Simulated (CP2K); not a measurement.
# CCl4 (carbon tetrachloride), step by step, part 2 of 2

CP2K 2026.2. Earlier steps stand in the parts before.

### Step 5. The doublet cation: the energy at UMP2/ccGRB-D (core potential) (run 6)

File molecule.inp:

```
&GLOBAL
    PROJECT_NAME molecule
    RUN_TYPE ENERGY
    PRINT_LEVEL MEDIUM
&END GLOBAL
&FORCE_EVAL
    METHOD QUICKSTEP
    &DFT
        BASIS_SET_FILE_NAME BASIS_ccGRB_UZH
        POTENTIAL_FILE_NAME POTENTIAL_UZH
        CHARGE 1
        MULTIPLICITY 2
        UKS T
        &QS
            METHOD GPW
            EPS_DEFAULT 1.0E-10
        &END QS
        &MGRID
            CUTOFF 400
            REL_CUTOFF 80
            NGRIDS 4
        &END MGRID
        # cluster boundary conditions
        &POISSON
            PERIODIC NONE
            POISSON_SOLVER WAVELET
        &END POISSON
        &SCF
            SCF_GUESS ATOMIC
            EPS_SCF 1.0E-06
            MAX_SCF 80
            ADDED_MOS 3
            &DIAGONALIZATION
                ALGORITHM STANDARD
            &END DIAGONALIZATION
            &MIXING
                METHOD DIRECT_P_MIXING
                ALPHA 0.4
            &END MIXING
        &END SCF
        # exchange and correlation
        &XC
            &XC_FUNCTIONAL NONE
            &END XC_FUNCTIONAL
            &HF
                FRACTION 1
                &SCREENING
                    EPS_SCHWARZ 1.0E-09
                &END SCREENING
                &MEMORY
                    MAX_MEMORY 1750
                &END MEMORY
            &END HF
            # correlation from orbitals
            &WF_CORRELATION
                &MP2
                    METHOD DIRECT_CANONICAL
                &END MP2
                MEMORY 1500
            &END WF_CORRELATION
        &END XC
        &PRINT
            &MOMENTS
                PERIODIC F
                REFERENCE COM
                MAX_MOMENT 1
            &END MOMENTS
            &MO ON
                ENERGIES T
                OCCUPATION_NUMBERS T
                NDIGITS 6
                &EACH
                    QS_SCF 0
                &END EACH
                ADD_LAST NUMERIC
            &END MO
            &HIRSHFELD OFF
            &END HIRSHFELD
        &END PRINT
    &END DFT
    &SUBSYS
        &CELL
            ABC 9.7 9.7 9.7
            PERIODIC NONE
        &END CELL
        &COORD
            Cl    -0.670280     0.147370     1.630230
            C     -0.000110     0.000140    -0.000110
            Cl     1.447100    -1.016220     0.047530
            Cl    -1.202890    -0.736450    -1.067600
            Cl     0.426170     1.605160    -0.610050
        &END COORD
        &TOPOLOGY
            &CENTER_COORDINATES
            &END CENTER_COORDINATES
        &END TOPOLOGY
        &KIND Cl
            BASIS_SET ccGRB-D-q7
            POTENTIAL GTH-PBE0-q7
        &END KIND
        &KIND C
            BASIS_SET ccGRB-D-q4
            POTENTIAL GTH-PBE0-q4
        &END KIND
    &END SUBSYS
&END FORCE_EVAL
```

Launch:

```bash
$ OMP_NUM_THREADS=2 cp2k.psmp -i molecule.inp > molecule.out 2>&1
```

The log of the run:

```text
CP2K| version string:                                       CP2K version 2026.2
 CP2K| Input file name                                              molecule.inp

[... 223 lines left out ...]
 Energy components [Hartree]           Total Energy ::          -14.779187871105
[... 2 lines left out ...]
                                   Potential Energy ::          -20.336332899265
[... 3 lines left out ...]
                                     Coulomb Energy ::           12.656675667822
[... 2 lines left out ...]
                    Nonlocal Pseudopotential Energy ::            3.141543703069
[... 30 lines left out ...]
                                        Band Energy ::           -1.310640246581
[... 3 lines left out ...]
                                        Core Energy ::           -8.303564141356
[... 2 lines left out ...]
                       Total Pseudopotential Energy ::          -11.721641479887
[... 39 lines left out ...]
  Step     Update method      Time    Convergence         Total energy    Change
[... 90 lines left out ...]
  Overlap energy of the core charge distribution:               0.00000001393261
  Self energy of the core charge distribution:               -147.14847327193326
  Core Hamiltonian energy:                                     34.42619225669765
  Hartree energy:                                              60.50993132576227
  Exchange-correlation energy:                                  0.00000000000000
  Hartree-Fock Exchange energy:                               -11.82731871469658

  Total energy:                                               -64.03966839023731

 *******************************************************************************
 *   ___                                                                       *
 *  /   \                                                                      *
 * [ABORT]                                                                     *
 *  \___/     SCF run NOT converged. To continue the calculation regardless,   *
 *    |             please set the keyword IGNORE_CONVERGENCE_FAILURE.         *
 *  O/|                                                                        *
 * /| |                                                                        *
 * / \                                                            qs_scf.F:702 *
 *******************************************************************************

 ===== Routine Calling Stack =====

            3 scf_env_do_scf
            2 qs_energies
            1 CP2K
```

It took 62 s on 2 threads of Intel Xeon Platinum 8488C (Sapphire Rapids), shared host; peak memory 0.88 GiB.

The run stopped without converging.

### Step 6. All runs side by side

```tsv
run	level	rel cutoff	iteration cap	partner	energy (Eh)	HOMO energy (eV)	LUMO energy (eV)	correlation energy (mEh)	wall time
1	MP2/ccGRB-D (core potential)	40	30	base	-65.150758	-12.59	3.58	-677.5	24 s
2	UMP2/ccGRB-D (core potential)	40	80	cation	not converged	–	–	–	60 s
3	MP2/ccGRB-D (core potential)	60	30	base	-65.150758	-12.59	3.58	-677.5	24 s
4	UMP2/ccGRB-D (core potential)	60	80	cation	-64.730628	-17.44	-11.02	-691.0	65 s
5	MP2/ccGRB-D (core potential)	80	30	base	-65.150758	-12.59	3.58	-677.5	24 s
6	UMP2/ccGRB-D (core potential)	80	80	cation	not converged	–	–	–	62 s
```

### Step 7. What came out

This closing draws on all 2 parts.

```
                                                                   quantity         value
                                           run 5, MP2/ccGRB-D: total energy  -65.15076 Eh
run 5, MP2/ccGRB-D: dipole moment (of the density that the program reports)        0.00 D
                    run 5, MP2/ccGRB-D: HOMO energy (Hartree–Fock orbitals)     -12.59 eV
                    run 5, MP2/ccGRB-D: LUMO energy (Hartree–Fock orbitals)       3.58 eV
                  run 5, MP2/ccGRB-D: HOMO–LUMO gap (Hartree–Fock orbitals)      16.17 eV
                                     run 5, MP2/ccGRB-D: correlation energy    -677.5 mEh
                         vertical ionisation energy (to the doublet cation)     11.432 eV
```

Removing an electron at fixed nuclei costs 11.43 eV (1103 kJ/mol). All runs together took 4.3 min, the longest 65 s. 2 of the 6 runs did not end normally.
